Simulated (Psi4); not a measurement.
# CH4MgO (SMILES C[O][MgH]) at CEPA(0)/aug-pcseg-0 (density fitting)

What is the energy difference between two shapes of CH4MgO at CEPA(0)/aug-pcseg-0 (density fitting)? 

The results are computed with Psi4 1.11.

2 further runs of the same task are left out: 1 that didn't finish, 1 set aside as unsound or not needed.

### Step 1. The molecule

CH4MgO: 7 atoms, total charge 0, spin state singlet. SMILES: `C[O][MgH]`. The coordinates come from a PBE0-D4/def2-TZVP relaxation.

Bond lengths: C1–O2 1.376 Å, O2–Mg3 1.763 Å, C1–H4 1.100 Å, C1–H5 1.100 Å, C1–H6 1.100 Å, Mg3–H7 1.690 Å. Angles: C1–O2–Mg3 180.0°, O2–C1–H4 111.8°, O2–C1–H5 111.8°, O2–C1–H6 111.8°, O2–Mg3–H7 180.0°, H4–C1–H5 107.0°, H4–C1–H6 107.0°, H5–C1–H6 107.0°.

### Step 2. A single-point energy at CEPA(0)/aug-pcseg-0 (density fitting)

The input, calc.inp:

```
memory 1.6 GB

molecule system {
  0 1
  C     -1.19997609     1.79769646    -0.16894152
  O      0.24245186    -0.35734721     0.01757445
  Mg     2.09249374    -3.11767016     0.25511303
  H     -1.72588687     2.20701114    -2.13765819
  H     -0.19199617     3.46632463     0.55161106
  H     -2.96762591     1.63990433     0.91311566
  H      3.86656862    -5.76442057     0.48282502
  units bohr
  no_reorient
  no_com
}

set {
  basis aug-pcseg-0
  scf_type df
  freeze_core true
}

energy_value, wavefunction = energy("cepa(0)", return_wfn=True)
```

Started as:

```sh
$ psi4 -n 1 calc.inp calc.out
```

calc.out:

```text
[...]
  Running in c1 symmetry.
[...]
  Nuclear repulsion =   86.250554349048343
[...]
  Multiplicity = 1
[...]
  Nalpha       = 15
  Nbeta        = 15
[...]
    Number of basis functions: 52
[...]
   @DF-RHF iter   1:  -313.96884700619745   -8.28717e-01   1.07948e-02 ADIIS/DIIS
[...]
   @DF-RHF iter  10:  -314.10448580778842   -7.38964e-13   3.00969e-09 DIIS
[...]
    Orbital Energies [Eh]
    ---------------------
    Doubly Occupied:
       1A    -49.054113     2A    -20.500744     3A    -11.256737
       4A     -3.732993     5A     -2.318118     6A     -2.318118
       7A     -2.317741     8A     -1.273936     9A     -0.880307
      10A     -0.596333    11A     -0.591601    12A     -0.591571
      13A     -0.402597    14A     -0.402583    15A     -0.399748
[...]
  @DF-RHF Final Energy:  -314.10448580778842
   => Energetics <=
    Nuclear Repulsion Energy =             86.2505543490483433
    One-Electron Energy =                -607.4355983569530508
    Two-Electron Energy =                 207.0805582001162861
    Total Energy =                       -314.1044858077884214
[...]
 Multipole Moments:
 ------------------------------------------------------------------------------------
     Multipole            Electronic (a.u.)      Nuclear  (a.u.)        Total (a.u.)
 ------------------------------------------------------------------------------------
 L = 1.  Multiply by 2.5417464519 to convert [e a0] to [Debye]
 Dipole X            :        -18.9185940           18.8307429           -0.0878511
 Dipole Y            :         28.0676404          -27.9358213            0.1318191
 Dipole Z            :         -2.0098089            1.9981964           -0.0116125
 Magnitude           :                                                    0.1588362
[...]
      * SCS-MP2 total energy:                 -314.347454063217
[...]
      * MP2 total energy:                     -314.346165513359
[...]
```

Run time: 2.2 s. Hardware: 1 thread of INTEL XEON PLATINUM 8581C at 2.30GHz (Emerald Rapids), shared host; peak memory 0.23 GiB.

### Step 3. The distorted shape, same level

The input, ch4mgo.json:

```json
{
 "schema_name": "qcschema_input",
 "schema_version": 1,
 "molecule": {
  "schema_name": "qcschema_molecule",
  "schema_version": 2,
  "symbols": ["C", "O", "Mg", "H", "H", "H", "H"],
  "geometry": [-1.20457001, 1.759284, -0.20281108, 0.17712403, -0.32293908, -0.01056357, 2.10270771, -3.07455606, 0.28888999, -1.70536066, 2.19069903, -2.16576031, -0.17502454, 3.41075534, 0.55285261, -2.89373384, 1.6505775, 0.91044737, 3.92415236, -5.77282985, 0.58145172],
  "molecular_charge": 0,
  "molecular_multiplicity": 1,
  "fix_com": true,
  "fix_orientation": true
 },
 "driver": "energy",
 "model": {
  "method": "cepa(0)",
  "basis": "aug-pcseg-0"
 },
 "keywords": {
  "scf_type": "df",
  "freeze_core": true
 }
}
```

Started as:

```sh
$ psi4 --qcschema ch4mgo.json -n 1 --memory 1600MB
```

stdout:

```text
[...]
  Running in c1 symmetry.
[...]
  Nuclear repulsion =   86.884314083018097
[...]
  Multiplicity = 1
[...]
  Nalpha       = 15
  Nbeta        = 15
[...]
    Number of basis functions: 52
[...]
   @DF-RHF iter   1:  -313.95977428453000   -7.24488e-01   1.09133e-02 ADIIS/DIIS
[...]
   @DF-RHF iter  10:  -314.09860167452200   -9.09495e-13   3.51317e-09 DIIS
[...]
    Orbital Energies [Eh]
    ---------------------
    Doubly Occupied:
       1A    -49.062740     2A    -20.499227     3A    -11.247868
       4A     -3.739266     5A     -2.324798     6A     -2.324796
       7A     -2.323476     8A     -1.296711     9A     -0.876135
      10A     -0.609329    11A     -0.604818    12A     -0.596858
      13A     -0.399254    14A     -0.398156    15A     -0.393924
[...]
  @DF-RHF Final Energy:  -314.09860167452200
   => Energetics <=
    Nuclear Repulsion Energy =             86.8843140830180971
    One-Electron Energy =                -608.5711186219671163
    Two-Electron Energy =                 207.5882028644269610
    Total Energy =                       -314.0986016745220013
[...]
 Multipole Moments:
 ------------------------------------------------------------------------------------
     Multipole            Electronic (a.u.)      Nuclear  (a.u.)        Total (a.u.)
 ------------------------------------------------------------------------------------
 L = 1.  Multiply by 2.5417464519 to convert [e a0] to [Debye]
 Dipole X            :        -18.5847676           18.5720980           -0.0126695
 Dipole Y            :         27.5237539          -27.4432793            0.0804745
 Dipole Z            :         -2.0357353            2.0442962            0.0085610
 Magnitude           :                                                    0.0819143
[...]
      * SCS-MP2 total energy:                 -314.339342657376
[...]
      * MP2 total energy:                     -314.338067494510
[...]
```

The result, in JSON:

```text
{
 "driver": "energy",
 "model": {
  "method": "cepa(0)",
  "basis": "aug-pcseg-0"
 },
 "success": true,
 "return_result": -314.3635995559476,
 "properties": {
  "calcinfo_nbasis": 52,
  "calcinfo_nmo": 52,
  "calcinfo_nalpha": 15,
  "calcinfo_nbeta": 15,
  "calcinfo_natom": 7,
  "nuclear_repulsion_energy": 86.8843140830181,
  "return_energy": -314.3635995559476,
  "scf_one_electron_energy": -608.5711186219671,
  "scf_two_electron_energy": 207.58820286442696,
  "scf_dipole_moment": [-0.012669543394864036, 0.08047453676087812, 0.008560953860889953],
  "scf_total_energy": -314.098601674522,
  "scf_iterations": 10,
  "mp2_same_spin_correlation_energy": -0.05379000130537119,
  "mp2_opposite_spin_correlation_energy": -0.18567581868254363,
  "mp2_singles_energy": 0.0,
  "mp2_doubles_energy": -0.23946581998791483,
  "mp2_correlation_energy": -0.23946581998791483,
  "mp2_total_energy": -314.3380674945099
 }
}
```

Wall time 2.2 s (1 thread of INTEL XEON PLATINUM 8581C at 2.30GHz (Emerald Rapids), shared host); peak memory 0.23 GiB.

### Step 4. Outcome

Level: CEPA(0)/aug-pcseg-0 (density fitting), 7 core orbitals frozen.

```
                                                    quantity          value
                                   first shape: total energy  -314.37170 Eh
            first shape: HOMO energy (Hartree–Fock orbitals)      -10.88 eV
            first shape: LUMO energy (Hartree–Fock orbitals)        0.58 eV
          first shape: HOMO–LUMO gap (Hartree–Fock orbitals)       11.45 eV
    first shape: correlation energy (7 core orbitals frozen)     -267.2 mEh
                               distorted shape: total energy  -314.36360 Eh
        distorted shape: HOMO energy (Hartree–Fock orbitals)      -10.72 eV
        distorted shape: LUMO energy (Hartree–Fock orbitals)        0.56 eV
      distorted shape: HOMO–LUMO gap (Hartree–Fock orbitals)       11.28 eV
distorted shape: correlation energy (7 core orbitals frozen)     -265.0 mEh
                      energy change with the atoms displaced       0.220 eV
```

In words: With the atoms displaced the energy rises by 0.22 eV (5.1 kcal/mol). The first shape isn't relaxed at this level, so the change isn't measured from a minimum.
